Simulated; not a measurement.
**BH4N: molecular dynamics**

The plan is to follow the molecule's vibrations and see whether its bonds hold. The start is relaxed first. Runs: 40 steps of 2 fs at constant energy, with velocities drawn for 1500 K; 150 steps of 1 fs under a Nosé-Hoover thermostat at 400 K. SMILES of the start: BN.

All numbers below are computed with an electronic-structure code (RKS PBE/def2-SVPD).

1 further run of the same task is left out (it didn't finish).

**1. Starting point**

Bond lengths: B1–H2 1.190 Å, B1–H3 1.190 Å, B1–N4 1.550 Å, N4–H5 1.060 Å, N4–H6 1.060 Å. Angles: H2–B1–H3 120.0°, H2–B1–N4 120.0°, H3–B1–N4 120.0°, B1–N4–H5 120.0°, B1–N4–H6 120.0°, H5–N4–H6 120.0°.

As a file:

```xyz
6

B     0.0000    0.0000    0.0000
H     0.0000    0.0000    1.1900
H     1.0305    0.0000   -0.5950
N    -1.3423    0.0000   -0.7750
H    -2.0112   -0.8164   -0.6764
H    -1.5914    0.8164   -1.4036
```

**2. Relaxing the start**

input.yaml

```yaml
crystal:
  periodic: [false, false, false]
  atoms:
    - { symbol: B, position_ang: [0.0, 0.0, 0.0] }
    - { symbol: H, position_ang: [0.0, 0.0, 1.19] }
    - { symbol: H, position_ang: [1.0305, 0.0, -0.595] }
    - { symbol: "N", position_ang: [-1.3423, 0.0, -0.775] }
    - { symbol: H, position_ang: [-2.0112, -0.8164, -0.6764] }
    - { symbol: H, position_ang: [-1.5914, 0.8164, -1.4036] }
basis:
  gaussian: { orbitals: def2-SVPD }
hamiltonian:
  xc: pbe
relax:
  f_tol: 0.02
  max_steps: 40
output:
  orbitals: {}
```

Command:

```bash
> dft run input.yaml --threads 1 --pin off --max-ram 2048MiB --backend cpu --events-out ev --progress --plain --runs-dir out
```

The log of the run (excerpt; [...] marks lines left out):

```text
Warning: RAYON_NUM_THREADS=1 ignored (pool sized by the plan → 1); use --threads N
[...]
Functional definition: PBE
[...]
590 factors; their error is unknown
[...]
mean field -2226.19542571 eV, -81.8111729253 hartree, gradient 6.7e-6 eV, S^2 0.000000; 0 other end points of the search recorded, 0 dependent functions left out
[...]
reference -2226.19545605 eV, -81.8111740405 hartree; 8, 8 occupied and 64, 64 virtual orbitals, 590 factors
relax step   1: F+E_penalty+E_count = -2226.19542571 eV  Δ(F+E_penalty+E_count) = +0.000e0 eV  max|allowed force component| = 2.870e0 eV/Å  Δτ_max = 0.0000 Å  (25 SCF iters, accepted)
[...]
relax step   6: F+E_penalty+E_count = -2227.62624248 eV  Δ(F+E_penalty+E_count) = +4.981e-4 eV  max|allowed force component| = 1.676e-1 eV/Å  Δτ_max = 0.0195 Å  (27 SCF iters, rejected (line search))
[...]
relax step   7: F+E_penalty+E_count = -2227.62768637 eV  Δ(F+E_penalty+E_count) = -9.458e-4 eV  max|allowed force component| = 3.358e-3 eV/Å  Δτ_max = 0.0098 Å  (27 SCF iters, accepted)
590 factors; their error is unknown
[...]
mean field -2227.62768637 eV, -81.8638075337 hartree, gradient 1.7e-5 eV, S^2 0.000000; 1 other end points of the search recorded, 0 dependent functions left out
[...]
reference -2227.62771584 eV, -81.8638086169 hartree; 8, 8 occupied and 64, 64 virtual orbitals, 590 factors
Total energy: -2227.62771584 eV, -81.8638086169 hartree
Atom 0 at    -0.055371    -0.000177    -0.032086 Å, force     0.003100     0.002542     0.003358 eV/Å
Atom 1 at    -0.026687    -0.461415     1.089741 Å, force    -0.002101     0.000802     0.000995 eV/Å
Atom 2 at     0.930407     0.461551    -0.567913 Å, force     0.000092    -0.002526    -0.003116 eV/Å
Atom 3 at    -1.264668     0.000095    -0.730106 Å, force     0.000400    -0.001162    -0.000635 eV/Å
Atom 4 at    -2.132998    -0.368135    -0.344760 Å, force     0.000455    -0.002135    -0.002417 eV/Å
Atom 5 at    -1.365084     0.368080    -1.674876 Å, force    -0.001946     0.002479     0.001815 eV/Å
Dipole moment:    -0.367998    -0.000113    -0.212529 e Å
```

Run time: 8.2 s. Hardware: 1 thread of Arm Neoverse V2, shared host; peak memory 0.11 GiB.

Step by step:

| step | energy from step 1 (eV) | largest force component (eV/Å) |
| --- | --- | --- |
| 1 | 0.0000 | 2.8696 |
| 2 | -0.7459 | 1.7330 |
| 3 | -1.2116 | 2.3865 |
| 4 | -1.4277 | 0.3442 |
| 5 | -1.4313 | 0.0883 |
| 6x | -1.4308 | 0.1676 |
| 7 | -1.4323 | 0.0034 |

Step 1 is the start. 1 step was tried and not accepted (marked x).

After: Bond lengths: B1–H2 1.213 Å, B1–H3 1.213 Å, B1–N4 1.396 Å, N4–H5 1.019 Å, N4–H6 1.019 Å. Angles: H2–B1–H3 122.3°, H2–B1–N4 118.9°, H3–B1–N4 118.9°, B1–N4–H5 123.3°, B1–N4–H6 123.3°, H5–N4–H6 113.4°.

**3. Run 1**

40 steps of 2 fs at constant energy, with velocities drawn for 1500 K, from the relaxed start.

input.yaml

```yaml
crystal:
  periodic: [false, false, false]
  atoms:
    - { symbol: B, position_ang: [-0.055371, -0.000177, -0.032086] }
    - { symbol: H, position_ang: [-0.026687, -0.461415, 1.089741] }
    - { symbol: H, position_ang: [0.930407, 0.461551, -0.567913] }
    - { symbol: "N", position_ang: [-1.264668, 9.5e-05, -0.730106] }
    - { symbol: H, position_ang: [-2.132998, -0.368135, -0.34476] }
    - { symbol: H, position_ang: [-1.365084, 0.36808, -1.674876] }
basis:
  gaussian: { orbitals: def2-SVPD }
hamiltonian:
  xc: pbe
md:
  timestep: 2.0
  n_steps: 40
  ensemble: nve
  temperature: 1500.0
  initial_velocities: maxwell_boltzmann
  seed: 809920
```

Command:

```bash
> dft run input.yaml --threads 1 --pin off --max-ram 2048MiB --backend cpu --events-out ev --progress --plain --runs-dir out
```

The log of the run (excerpt; [...] marks lines left out):

```text
Warning: RAYON_NUM_THREADS=1 ignored (pool sized by the plan → 1); use --threads N
[...]
Functional definition: PBE
[...]
590 factors; their error is unknown
[...]
mean field -2227.62768634 eV, -81.8638075328 hartree, gradient 1.3e-5 eV, S^2 0.000000; 0 other end points of the search recorded, 0 dependent functions left out
[...]
reference -2227.62771582 eV, -81.8638086161 hartree; 8, 8 occupied and 64, 64 virtual orbitals, 590 factors
md step     0: t =     0.00 fs  T =  1500.0 K  F+E_penalty+E_count = -2227.62768634 eV  E_kin = 0.775560 eV  conserved = -2226.85212635 eV  (23 SCF iters)
[...]
md step    10: t =    20.00 fs  T =   782.2 K  F+E_penalty+E_count = -2227.09427826 eV  E_kin = 0.404410 eV  conserved = -2226.68986807 eV  (27 SCF iters)
[...]
md step    20: t =    40.00 fs  T =   728.5 K  F+E_penalty+E_count = -2227.07675057 eV  E_kin = 0.376640 eV  conserved = -2226.70011067 eV  (27 SCF iters)
[...]
md step    39: t =    78.00 fs  T =   587.7 K  F+E_penalty+E_count = -2226.96115286 eV  E_kin = 0.303888 eV  conserved = -2226.65726441 eV  (26 SCF iters)
[...]
md step    40: t =    80.00 fs  T =   687.1 K  F+E_penalty+E_count = -2227.05455662 eV  E_kin = 0.355277 eV  conserved = -2226.69927947 eV  (25 SCF iters)
Total energy: -2227.05458880 eV, -81.8427465868 hartree
Atom 0 at    -0.036301    -0.038668    -0.066533 Å, force    -1.123406     0.962937     1.730955 eV/Å
Atom 1 at    -0.307277    -0.422456     1.129836 Å, force     1.152878     0.042644    -1.010809 eV/Å
Atom 2 at     0.875721     0.656957    -0.453539 Å, force     0.446028    -0.576725    -0.108916 eV/Å
Atom 3 at    -1.260847     0.016402    -0.734832 Å, force    -0.004988    -2.205608     4.269671 eV/Å
Atom 4 at    -2.021455    -0.387176    -0.114764 Å, force     0.540296     0.714333    -1.865537 eV/Å
Atom 5 at    -1.398968     0.338944    -1.624249 Å, force    -1.010809     1.062418    -3.015363 eV/Å
Dipole moment:    -0.327543    -0.023718    -0.224011 e Å
```

Wall time 38 s (1 thread of Arm Neoverse V2, shared host); peak memory 0.1 GiB.

**4. The trajectory**

The trajectory, every 2 steps (energies from step 0):

| time (fs) | T (K) | potential energy change (meV/atom) | total energy change (meV/atom) |
| --- | --- | --- | --- |
| 0.0 | 1500 | 0.0 | 0.00 |
| 4.0 | 674 | 88.2 | 16.99 |
| 8.0 | 399 | 121.4 | 26.49 |
| 12.0 | 481 | 125.8 | 37.91 |
| 16.0 | 570 | 132.7 | 52.63 |
| 20.0 | 782 | 88.9 | 27.04 |
| 24.0 | 671 | 89.7 | 18.25 |
| 28.0 | 681 | 84.9 | 14.33 |
| 32.0 | 1075 | 39.1 | 2.47 |
| 36.0 | 910 | 76.3 | 25.46 |
| 40.0 | 728 | 91.8 | 25.34 |
| 44.0 | 857 | 69.3 | 13.91 |
| 48.0 | 782 | 84.5 | 22.60 |
| 52.0 | 973 | 66.7 | 21.25 |
| 56.0 | 533 | 115.2 | 31.86 |
| 60.0 | 555 | 122.7 | 41.31 |
| 64.0 | 769 | 96.9 | 33.88 |
| 68.0 | 778 | 90.0 | 27.83 |
| 72.0 | 980 | 60.8 | 16.07 |
| 76.0 | 949 | 61.0 | 13.52 |
| 80.0 | 687 | 95.5 | 25.47 |

time (fs), T (K) and a bar:
```
      0.0       1500 ##############################
      4.0        674 #######
      6.0        577 ####
     10.0        668 #######
     14.0       1109 ###################
     18.0       1028 #################
     20.0        782 ##########
     24.0        671 #######
     28.0        681 #######
     32.0       1075 ##################
     34.0        812 ###########
     38.0        435 
     42.0        563 ####
     46.0        764 #########
     48.0        782 ##########
     52.0        973 ###############
     56.0        533 ###
     60.0        555 ###
     62.0        852 ############
     66.0        817 ###########
     70.0        748 #########
     74.0        745 #########
     76.0        949 ##############
     80.0        687 #######
```

**5. Snapshots as a file**

Positions (Å) and forces (eV/Å):

```xyz
6
time_fs=10.0 T=668 dE=0.6222
B    -0.041   -0.042   -0.027   -0.918    1.937   -1.768
H     0.143   -0.170    1.087   -0.183   -1.302    2.047
H     0.896    0.597   -0.498   -0.182   -0.428   -0.579
N    -1.277   -0.022   -0.739   -1.612    0.057    0.430
H    -2.317   -0.276   -0.454    2.926    0.439   -0.354
H    -1.295    0.605   -1.564   -0.032   -0.702    0.223
6
time_fs=20.0 T=782 dE=0.5334
B    -0.070    0.018   -0.011    0.725   -0.704   -0.340
H    -0.010   -0.537    1.101    0.154    0.539   -0.544
H     0.817    0.432   -0.772    0.198    0.016    0.939
N    -1.245   -0.019   -0.742   -3.632   -0.304    1.259
H    -2.242   -0.347   -0.256    3.135    1.203   -2.001
H    -1.270    0.531   -1.627   -0.580   -0.750    0.686
6
time_fs=30.0 T=617 dE=0.5689
B    -0.063    0.039   -0.034    1.157   -2.067    1.080
H    -0.090   -0.733    1.013    0.098    1.391   -0.754
H     1.026    0.363   -0.502   -0.485    0.310    0.062
N    -1.245    0.008   -0.731   -4.692   -0.889   -0.397
H    -2.189   -0.402   -0.253    2.969    1.081   -1.220
H    -1.533    0.242   -1.721    0.953    0.173    1.229
6
time_fs=40.0 T=728 dE=0.5509
B    -0.008   -0.036   -0.063   -2.435    0.741    1.397
H    -0.095   -0.389    1.146    0.015   -0.273   -0.887
H     1.008    0.554   -0.264    0.363   -0.012   -1.020
N    -1.306    0.038   -0.734    1.370   -1.276    0.262
H    -2.046   -0.550   -0.220    0.987    1.249   -1.579
H    -1.394    0.252   -1.776   -0.300   -0.429    1.828
6
time_fs=50.0 T=985 dE=0.3157
B    -0.067   -0.028   -0.038    1.058    1.203   -0.612
H    -0.066   -0.395    1.061    0.298   -0.722    1.187
H     0.818    0.523   -0.653    0.488   -0.097    0.313
N    -1.249    0.022   -0.704   -0.419    0.903   -3.053
H    -2.056   -0.482   -0.521   -2.183   -1.302    1.366
H    -1.392    0.352   -1.685    0.758    0.015    0.799
6
time_fs=60.0 T=555 dE=0.7363
B    -0.063    0.036    0.013   -0.255   -0.839   -3.068
H     0.136   -0.595    0.972   -0.069   -0.179    1.342
H     0.865    0.343   -0.768   -0.213    0.423    0.904
N    -1.281   -0.026   -0.745    7.293    1.945    0.129
H    -2.091   -0.292   -0.419   -6.008   -1.795    2.027
H    -1.190    0.530   -1.559   -0.748    0.444   -1.334
6
time_fs=70.0 T=748 dE=0.5421
B    -0.052    0.000   -0.037    0.937    0.030    0.812
H     0.114   -0.527    1.101   -0.651    0.302   -0.840
H     1.018    0.569   -0.408   -1.080   -0.491   -0.329
N    -1.274   -0.029   -0.748    2.183   -1.194    3.080
H    -2.172   -0.097   -0.353   -1.460   -1.038    1.503
H    -1.450    0.451   -1.537    0.072    2.391   -4.225
6
time_fs=80.0 T=687 dE=0.5731
B    -0.036   -0.039   -0.067   -1.123    0.963    1.731
H    -0.307   -0.422    1.130    1.153    0.043   -1.011
H     0.876    0.657   -0.454    0.446   -0.577   -0.109
N    -1.261    0.016   -0.735   -0.005   -2.206    4.270
H    -2.022   -0.387   -0.115    0.540    0.714   -1.865
H    -1.399    0.339   -1.624   -1.011    1.062   -3.015
```

On run 1: The temperature starts at 1500 K and averages 785 K in the second half, where it ranges from 533 to 1003 K; a mean near half the start is what vibrations about a minimum give, since they share energy equally between motion and strain. The total energy strays from its start by at most 52.63 meV/atom, 78 % of the mean kinetic energy, which is poor: the step of 2 fs is too long for the fastest motion. The bonding pattern survives the run.

**6. Run 2**

150 steps of 1 fs under a Nosé-Hoover thermostat at 400 K, from the relaxed start.

Changes to input.yaml since step 3:

```diff
@@ -14,7 +14,8 @@
 md:
-  timestep: 2.0
-  n_steps: 40
-  ensemble: nve
-  temperature: 1500.0
+  timestep: 1.0
+  n_steps: 150
+  ensemble: nvt_nose_hoover
+  temperature: 400.0
   initial_velocities: maxwell_boltzmann
-  seed: 809920
+  seed: 391676
+  nose_hoover: { tau: 1.0, chain_length: 1 }
```

Command:

```bash
> dft run input.yaml --threads 1 --pin off --max-ram 2048MiB --backend cpu --events-out ev --progress --plain --runs-dir out
```

The log of the run (excerpt; [...] marks lines left out):

```text
Warning: RAYON_NUM_THREADS=1 ignored (pool sized by the plan → 1); use --threads N
[...]
Functional definition: PBE
[...]
590 factors; their error is unknown
[...]
mean field -2227.62768634 eV, -81.8638075328 hartree, gradient 1.3e-5 eV, S^2 0.000000; 0 other end points of the search recorded, 0 dependent functions left out
[...]
reference -2227.62771582 eV, -81.8638086161 hartree; 8, 8 occupied and 64, 64 virtual orbitals, 590 factors
md step     0: t =     0.00 fs  T =   400.0 K  F+E_penalty+E_count = -2227.62768634 eV  E_kin = 0.206816 eV  conserved = -2227.42087034 eV  (23 SCF iters)
[...]
md step    19: t =    19.00 fs  T =   237.6 K  F+E_penalty+E_count = -2227.46259152 eV  E_kin = 0.122849 eV  conserved = -2227.41699049 eV  (27 SCF iters)
[...]
md step    38: t =    38.00 fs  T =   778.6 K  F+E_penalty+E_count = -2227.35398630 eV  E_kin = 0.402550 eV  conserved = -2227.41480476 eV  (27 SCF iters)
[...]
md step    57: t =    57.00 fs  T =   167.0 K  F+E_penalty+E_count = -2227.45466275 eV  E_kin = 0.086368 eV  conserved = -2227.41984593 eV  (27 SCF iters)
[...]
md step    74: t =    74.00 fs  T =   373.2 K  F+E_penalty+E_count = -2227.22133914 eV  E_kin = 0.192934 eV  conserved = -2227.41098243 eV  (27 SCF iters)
md step    75: t =    75.00 fs  T =   999.2 K  F+E_penalty+E_count = -2227.25319634 eV  E_kin = 0.516648 eV  conserved = -2227.41456779 eV  (27 SCF iters)
```

**7. The output, continued: dynamics from the start**

The log, continued (excerpt; [...] marks lines left out):

```text
md step    76: t =    76.00 fs  T =   291.9 K  F+E_penalty+E_count = -2227.24001168 eV  E_kin = 0.150909 eV  conserved = -2227.41619980 eV  (27 SCF iters)
[...]
md step    94: t =    94.00 fs  T =   356.3 K  F+E_penalty+E_count = -2227.38076596 eV  E_kin = 0.184196 eV  conserved = -2227.40829881 eV  (26 SCF iters)
[...]
md step   112: t =   112.00 fs  T =   373.4 K  F+E_penalty+E_count = -2227.41755776 eV  E_kin = 0.193083 eV  conserved = -2227.41539732 eV  (27 SCF iters)
[...]
md step   130: t =   130.00 fs  T =   489.8 K  F+E_penalty+E_count = -2227.31528355 eV  E_kin = 0.253255 eV  conserved = -2227.41509427 eV  (27 SCF iters)
[...]
md step   148: t =   148.00 fs  T =   176.4 K  F+E_penalty+E_count = -2227.47031037 eV  E_kin = 0.091208 eV  conserved = -2227.41794381 eV  (27 SCF iters)
[...]
md step   149: t =   149.00 fs  T =   247.9 K  F+E_penalty+E_count = -2227.49358429 eV  E_kin = 0.128156 eV  conserved = -2227.41972841 eV  (27 SCF iters)
[...]
md step   150: t =   150.00 fs  T =   547.7 K  F+E_penalty+E_count = -2227.49469872 eV  E_kin = 0.283167 eV  conserved = -2227.41909765 eV  (24 SCF iters)
Total energy: -2227.49472886 eV, -81.8589214355 hartree
Atom 0 at    -0.033270    -0.024043    -0.024535 Å, force    -1.121838     1.012304    -0.675512 eV/Å
Atom 1 at    -0.038400    -0.361308     1.152800 Å, force     0.119175    -0.335231    -0.403373 eV/Å
Atom 2 at     0.900733     0.548355    -0.578499 Å, force    -0.038548    -0.362631     0.207699 eV/Å
Atom 3 at    -1.272525    -0.007123    -0.749358 Å, force     0.657298    -0.660701     1.918991 eV/Å
Atom 4 at    -2.133879    -0.357945    -0.308046 Å, force     0.297686     0.137610    -0.239821 eV/Å
Atom 5 at    -1.450649     0.527230    -1.577519 Å, force     0.086227     0.208648    -0.807984 eV/Å
Dipole moment:    -0.358962     0.029386    -0.160186 e Å
```

Wall time 2.2 min (1 thread of Arm Neoverse V2, shared host); peak memory 0.1 GiB.

**8. The trajectory**

One step in 8; energies are changes from step 0:

| time (fs) | T (K) | potential energy change (meV/atom) | conserved energy change (meV/atom) |
| --- | --- | --- | --- |
| 0.0 | 400 | 0.0 | 0.00 |
| 8.0 | 743 | 61.4 | 1.77 |
| 16.0 | 415 | 38.3 | 0.64 |
| 24.0 | 476 | 43.0 | 1.82 |
| 32.0 | 232 | 13.1 | 0.22 |
| 40.0 | 168 | 60.8 | 0.91 |
| 48.0 | 220 | 61.6 | 1.53 |
| 56.0 | 215 | 24.7 | 0.11 |
| 64.0 | 409 | 21.2 | 0.76 |
| 72.0 | 272 | 55.9 | 1.01 |
| 80.0 | 602 | 40.7 | 0.84 |
| 88.0 | 545 | 12.7 | 0.16 |
| 96.0 | 500 | 32.8 | 1.04 |
| 104.0 | 552 | 38.1 | 0.89 |
| 112.0 | 373 | 35.0 | 0.91 |
| 120.0 | 390 | 20.8 | 1.48 |
| 128.0 | 251 | 71.3 | 2.32 |
| 136.0 | 386 | 23.2 | 1.01 |
| 144.0 | 161 | 38.0 | 0.58 |
| 150.0 | 548 | 22.2 | 0.30 |

time (fs), T (K) and a bar:
```
      0.0        400 ##########
      7.0        262 ####
     13.0        623 #####################
     20.0        324 #######
     26.0        324 #######
     33.0        509 ###############
     39.0        396 ##########
     46.0        545 #################
     52.0        170 
     59.0        831 ##############################
     65.0        280 #####
     72.0        272 #####
     78.0        175 
     85.0        397 ##########
     91.0        322 #######
     98.0        233 ###
    104.0        552 #################
    111.0        310 ######
    117.0        400 ##########
    124.0        224 ##
    130.0        490 ###############
    137.0        608 ####################
    143.0        234 ###
    150.0        548 #################
```

Maxima of the velocity power spectrum (cm⁻¹, relative height; resolution about 440 cm⁻¹): 560 (52), 1000 (100), 1500 (53).

**9. Positions and forces**

Extended XYZ, with forces in eV/Å:

```xyz
6
time_fs=19.0 T=238 dE=0.1651
B    -0.044   -0.009   -0.027   -0.840    0.115   -0.247
H    -0.067   -0.513    1.087    0.266    0.217   -0.183
H     0.882    0.488   -0.625    0.311   -0.052    0.252
N    -1.276    0.037   -0.722    0.789   -0.833    1.402
H    -2.050   -0.537   -0.429   -0.588   -0.145    0.509
H    -1.318    0.146   -1.699    0.061    0.697   -1.733
6
time_fs=38.0 T=779 dE=0.2737
B    -0.040    0.013   -0.021   -0.351    0.003   -0.560
H     0.086   -0.414    1.105   -0.491   -0.224    0.074
H     1.042    0.461   -0.447   -0.853   -0.074   -0.348
N    -1.282   -0.039   -0.760    1.012   -0.136    2.298
H    -2.204   -0.190   -0.327    0.507   -0.402    0.243
H    -1.440    0.542   -1.539    0.176    0.832   -1.707
6
time_fs=56.0 T=215 dE=0.1482
B    -0.074    0.007   -0.043    1.316   -0.310    1.352
H    -0.052   -0.495    1.064    0.112    0.083    0.020
H     0.861    0.505   -0.570    0.689    0.201   -0.219
N    -1.235   -0.016   -0.723   -3.902    0.139   -1.186
H    -2.179   -0.277   -0.347    1.201   -0.119    0.007
H    -1.428    0.411   -1.635    0.584    0.007    0.027
6
time_fs=75.0 T=999 dE=0.3745
B    -0.007   -0.014   -0.008   -1.672    0.432   -1.357
H     0.115   -0.466    1.124   -0.478   -0.031   -0.264
H     1.027    0.468   -0.499   -0.684   -0.116   -0.066
N    -1.318    0.040   -0.741    1.298   -1.627    0.963
H    -2.114   -0.610   -0.466    1.158    1.116   -0.020
H    -1.393    0.195   -1.766    0.378    0.226    0.744
6
time_fs=94.0 T=356 dE=0.2469
B    -0.056    0.014   -0.034   -0.292   -0.518    0.191
H    -0.160   -0.518    1.049    0.687    0.139    0.208
H     0.848    0.491   -0.663    0.573    0.092    0.311
N    -1.247   -0.021   -0.731   -2.604   -0.556    1.409
H    -2.181   -0.328   -0.257    2.085    0.687   -1.349
H    -1.335    0.489   -1.590   -0.449    0.156   -0.770
6
time_fs=112.0 T=373 dE=0.2101
B    -0.065   -0.006   -0.033    0.858    0.524   -0.035
H     0.117   -0.405    1.104   -0.650   -0.312   -0.077
H     0.976    0.490   -0.468   -0.497   -0.054   -0.367
N    -1.279   -0.006   -0.748    1.996   -0.324    1.753
H    -2.060   -0.400   -0.255   -1.019   -0.027   -0.401
H    -1.323    0.463   -1.626   -0.688    0.194   -0.872
6
time_fs=131.0 T=304 dE=0.3353
B    -0.031    0.017   -0.029   -1.788   -0.886   -0.488
H    -0.131   -0.634    1.003    0.671    0.521    0.172
H     0.906    0.464   -0.652    0.173    0.063    0.385
N    -1.288    0.019   -0.720    2.133   -0.352    3.225
H    -2.080   -0.486   -0.368   -0.617   -0.200   -0.028
H    -1.226    0.218   -1.654   -0.573    0.854   -3.266
6
time_fs=150.0 T=548 dE=0.1330
B    -0.033   -0.024   -0.025   -1.122    1.012   -0.675
H    -0.038   -0.361    1.153    0.119   -0.335   -0.403
H     0.901    0.548   -0.579   -0.038   -0.363    0.208
N    -1.272   -0.007   -0.749    0.657   -0.661    1.919
H    -2.134   -0.358   -0.308    0.298    0.138   -0.240
H    -1.451    0.527   -1.577    0.086    0.209   -0.808
```

Reading of run 2. Against a set 400 K the second half averages 403 K with a spread of 191 K. A thermostat time of 1 fs is as short as the fastest vibrations or shorter, so the thermostat can drive swings of its own. The bonds all hold.

**10. Results**

| quantity | value |
| --- | --- |
| relaxation of the start | 5 moves, 1.432 eV lower |
| run 1: length | 40 steps of 2 fs |
| run 1: temperature, first and last step | 1500 and 687 K |
| run 1: temperature, second half | mean 785 K, from 533 to 1003 K |
| run 1: potential energy, second half | +87 meV/atom from this run's first step |
| run 1: largest change of the total energy | 52.63 meV/atom |
| run 1: bonds formed or broken | 0 |
| run 2: length | 150 steps of 1 fs |
| run 2: temperature, first and last step | 400 and 548 K |
| run 2: temperature, second half | mean 403 K, from 93 to 999 K |
| run 2: potential energy, second half | +36 meV/atom from this run's first step |
| run 2: largest change of the conserved energy | 4.83 meV/atom |
| run 2: bonds formed or broken | 0 |

Mean temperatures of the second halves: 785 K, 403 K. No bond formed or broke in any run. A run of 150 fs with 6 atoms shows the motion but fixes no equilibrium value. The nuclei move classically, without zero-point motion, which matters most for hydrogen.
